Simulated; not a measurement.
**P2H4 (diphosphine): levels of theory compared**

Wanted: a comparison of 6 runs (UHF/STO-3G, B3LYP/STO-3G, PBE/STO-3G, UPBE/STO-3G, UPBE0/STO-3G, UMP2/STO-3G) of P2H4 (diphosphine). 

The calculation is run with an electronic-structure code.

31 further runs of the same task are left out: 31 set aside as unsound or not needed.

### Step 1. The molecule

P2H4 has 6 atoms, charge 0, and is taken as a singlet. SMILES: `PP`. The H5–P2 distance was set to 2.844 Å, away from the relaxed value. At this shape a bond of the SMILES string is far longer than usual.

Bond lengths: P1–P2 2.227 Å, P1–H3 1.422 Å, P1–H4 1.422 Å, P2–H6 1.422 Å. Angles: P1–P2–H6 93.6°, P2–P1–H3 93.6°, P2–P1–H4 93.6°, H3–P1–H4 92.0°.

### Step 2. The energy at UHF/STO-3G (run 1)

File run.yaml:

```yaml
crystal:
  periodic: [false, false, false]
  atoms:
    - {symbol: P, position_ang: [-0.502890, -1.524294, 0.938688]}
    - {symbol: P, position_ang: [-1.233190, 0.573606, 1.099088]}
    - {symbol: H, position_ang: [-1.364990, -1.997094, 1.965988]}
    - {symbol: H, position_ang: [-1.440090, -1.868394, -0.073912]}
    - {symbol: H, position_ang: [0.502800, 1.524600, -0.942900]}
    - {symbol: H, position_ang: [-0.301590, 0.914106, 2.117988]}
basis:
  gaussian: {orbitals: STO-3G}
magnetization: {spin_polarized: true, initial_magnetization: 0}
hamiltonian: {xc: hf}
accuracy: high
```

Launch:

```console
$ dft run run.yaml --threads 1 --pin off --max-ram 2610MiB --events-out events.jsonl --progress --plain --runs-dir runs
```

The program printed:

```text
Warning: RAYON_NUM_THREADS=1 ignored (pool sized by the plan → 1); use --threads N
Functional definition: HF
  name "HF"
  exchange = exact_x
  correlation = 0
390 factors; integrals over basis functions are off by at most 7.4e-9 eV
mean field evaluation 1: about -18387.4278 eV, gradient 1.0e1 eV
mean field evaluation 2: about -18387.4597 eV, gradient 1.0e1 eV
mean field evaluation 4: about -18390.7688 eV, gradient 2.5e0 eV
mean field evaluation 8: about -18390.8543 eV, gradient 9.0e-3 eV
mean field evaluation 16: about -18394.9808 eV, gradient 9.1e-1 eV
mean field evaluation 32: about -18394.9504 eV, gradient 2.0e-3 eV
mean field evaluation 64: about -18393.8115 eV, gradient 7.2e0 eV
mean field evaluation 96: about -18390.8543 eV, gradient 2.7e-7 eV
mean field -18394.99031834 eV, -676.0034256268 hartree, gradient 2.3e-8 eV, S^2 0.987319; 3 other end points of the search recorded, 0 dependent functions left out
reference -18394.99031834 eV, -676.0034256268 hartree; 17, 17 occupied and 5, 5 virtual orbitals, 390 factors
Total energy: -18394.99031834 eV, -676.0034256268 hartree
```

It took 0.24 s on 1 thread of Arm Neoverse V2, shared host.

### Step 3. The energy at B3LYP/STO-3G (run 2)

File in.yaml:

```yaml
basis:
  gaussian: {orbitals: STO-3G}
crystal:
  periodic: [false, false, false]
  atoms:
    - {symbol: P, position_ang: [-0.502890, -1.524294, 0.938688]}
    - {symbol: P, position_ang: [-1.233190, 0.573606, 1.099088]}
    - {symbol: H, position_ang: [-1.364990, -1.997094, 1.965988]}
    - {symbol: H, position_ang: [-1.440090, -1.868394, -0.073912]}
    - {symbol: H, position_ang: [0.502800, 1.524600, -0.942900]}
    - {symbol: H, position_ang: [-0.301590, 0.914106, 2.117988]}
hamiltonian: {xc: {name: B3LYP}}
accuracy: high
```

Launch:

```console
$ dft run in.yaml --threads 1 --pin off --max-ram 2610MiB --events-out events.jsonl --progress --plain --runs-dir runs
```

The program printed:

```text
Warning: RAYON_NUM_THREADS=1 ignored (pool sized by the plan → 1); use --threads N
Functional definition: B3LYP
  name "B3LYP"
  parameter a0 = 0.2
  parameter ax = 0.72
  parameter ac = 0.81
  exchange = (1 - a0 - ax)*slater_x + ax*b88_x + a0*exact_x
  correlation = (1 - ac)*vwn_rpa_c + ac*lyp_c
390 factors; integrals over basis functions are off by at most 7.4e-9 eV
mean field evaluation 1: about -18420.0492 eV, gradient 2.2e1 eV
mean field evaluation 2: about -18411.0372 eV, gradient 3.1e1 eV
mean field evaluation 4: about -18426.5688 eV, gradient 2.3e0 eV
mean field evaluation 8: about -18426.6068 eV, gradient 1.1e-1 eV
mean field evaluation 16: about -18426.5721 eV, gradient 2.8e-4 eV
mean field -18426.57211652 eV, -677.1640353028 hartree, gradient 3.5e-8 eV, S^2 0.000000; 0 other end points of the search recorded, 0 dependent functions left out
reference -18426.57214604 eV, -677.1640363877 hartree; 17, 17 occupied and 5, 5 virtual orbitals, 390 factors
Total energy: -18426.57214604 eV, -677.1640363877 hartree
```

Wall time 1.1 s (1 thread of Arm Neoverse V2, shared host); peak memory 0.099 GiB.

Runs 3 to 4 aren't shown in full; the table further down has their settings and results.

### Step 4. The energy at UPBE0/STO-3G (run 5)

Changes to run.yaml since step 2:

```diff
@@ -10,5 +10,9 @@
 basis:
-  gaussian: {orbitals: STO-3G}
-magnetization: {spin_polarized: true, initial_magnetization: 0}
-hamiltonian: {xc: hf}
+  gaussian:
+    orbitals: STO-3G
+magnetization:
+  spin_polarized: true
+  initial_magnetization: 0
+hamiltonian:
+  xc: {name: PBE0}
 accuracy: high
```

Launch:

```console
$ dft run run.yaml --threads 1 --pin off --max-ram 2610MiB --events-out events.jsonl --progress --plain --runs-dir runs
```

The program printed:

```text
Warning: RAYON_NUM_THREADS=1 ignored (pool sized by the plan → 1); use --threads N
Functional definition: PBE0
  name "PBE0"
  parameter a = 0.25
  parameter kappa = 0.804
  parameter beta = 0.06672455060314922
  exchange = (1 - a)*pbe_x(kappa = kappa, mu = beta*pi^2/3) + a*exact_x
  correlation = pbe_c(beta = beta)
390 factors; integrals over basis functions are off by at most 7.4e-9 eV
mean field evaluation 1: about -18413.1131 eV, gradient 1.5e1 eV
mean field evaluation 2: about -18404.6556 eV, gradient 2.1e1 eV
mean field evaluation 4: about -18419.2352 eV, gradient 7.1e-1 eV
mean field evaluation 8: about -18419.2394 eV, gradient 2.5e-1 eV
mean field evaluation 16: about -18419.2093 eV, gradient 2.3e-5 eV
mean field evaluation 32: about -18420.5692 eV, gradient 1.7e-8 eV
mean field -18420.56918915 eV, -676.9434317910 hartree, gradient 4.0e-8 eV, S^2 0.928897; 3 other end points of the search recorded, 0 dependent functions left out
reference -18420.56919072 eV, -676.9434318489 hartree; 17, 17 occupied and 5, 5 virtual orbitals, 390 factors
Total energy: -18420.56919072 eV, -676.9434318489 hartree
```

It took 4.5 s on 1 thread of Arm Neoverse V2, shared host; peak memory 0.14 GiB.

### Step 5. A single-point energy at UMP2/STO-3G (run 6)

Changes to in.yaml since step 3:

```diff
@@ -1,3 +1 @@
-basis:
-  gaussian: {orbitals: STO-3G}
 crystal:
@@ -11,3 +9,10 @@
     - {symbol: H, position_ang: [-0.301590, 0.914106, 2.117988]}
-hamiltonian: {xc: {name: B3LYP}}
+basis:
+  gaussian:
+    orbitals: STO-3G
+magnetization:
+  spin_polarized: true
+correlation:
+  method: mp2
+  frozen_orbitals: {H: 0, P: 5}
 accuracy: high
```

Launch:

```console
$ dft run in.yaml --threads 1 --pin off --max-ram 2610MiB --events-out events.jsonl --progress --plain --runs-dir runs
```

The program printed:

```text
Warning: RAYON_NUM_THREADS=1 ignored (pool sized by the plan → 1); use --threads N
[... 4 set-up lines as earlier in the session ...]
390 factors; integrals over basis functions are off by at most 7.4e-9 eV
mean field evaluation 1: about -18387.4278 eV, gradient 1.0e1 eV
mean field evaluation 2: about -18387.4597 eV, gradient 1.0e1 eV
mean field evaluation 4: about -18390.7688 eV, gradient 2.5e0 eV
mean field evaluation 8: about -18390.8543 eV, gradient 9.0e-3 eV
mean field evaluation 16: about -18394.9808 eV, gradient 9.1e-1 eV
mean field evaluation 32: about -18394.9504 eV, gradient 2.0e-3 eV
mean field evaluation 64: about -18390.8542 eV, gradient 1.0e-1 eV
mean field -18394.99031834 eV, -676.0034256268 hartree, gradient 2.3e-8 eV, S^2 0.987319; 9 other end points of the search recorded, 0 dependent functions left out
10 core orbitals not correlated: weight in the atoms' cores, before any rotation towards them, 1.000 or more for the frozen orbitals, at most 0.000 for the correlated occupied ones
reference -18394.99031834 eV, -676.0034256268 hartree; 7, 7 occupied and 5, 5 virtual orbitals, 390 factors
second order -1.68797798 eV of doubles, -0.00000000 eV of singles
Total energy: -18396.67829632 eV, -676.0654576734 hartree
```

It took 0.26 s on 1 thread of Arm Neoverse V2, shared host.

### Step 6. All runs side by side

```tsv
run	level	frozen core orbitals	energy (Eh)	⟨S²⟩	wall time
1	UHF/STO-3G	–	-676.003426	0.987	0.24 s
2	B3LYP/STO-3G	–	-677.164036	–	1.1 s
3	PBE/STO-3G	–	-676.820805	–	2.1 s
4	UPBE/STO-3G	–	-676.841734	0.855	4.5 s
5	UPBE0/STO-3G	–	-676.943432	0.929	4.5 s
6	UMP2/STO-3G	10	-676.065458	0.987	0.26 s
```

### Step 7. Summary of results

| quantity | value |
| --- | --- |
| run 6: total energy | -676.06546 Eh |
| run 6: correlation energy (10 core orbitals frozen) | -62.0 mEh |
| run 6: ⟨S²⟩ of the reference determinant | 0.987 |

Totals of different functionals can't be ranked against each other. In runs 1, 2, 3, 4, 5, 6 the basis is minimal, so the values are rough. In runs 2, 3 a closed-shell determinant meets a far-stretched bond, which it describes badly. Spin contamination of the reference: run 1 ⟨S²⟩ = 0.99, run 6 ⟨S²⟩ = 0.99, run 5 ⟨S²⟩ = 0.93, run 4 ⟨S²⟩ = 0.86. Where it is this large, the reference is a mixture of spin states, and values that rest on it are in doubt. All runs together took 13 s, the longest 4.5 s.
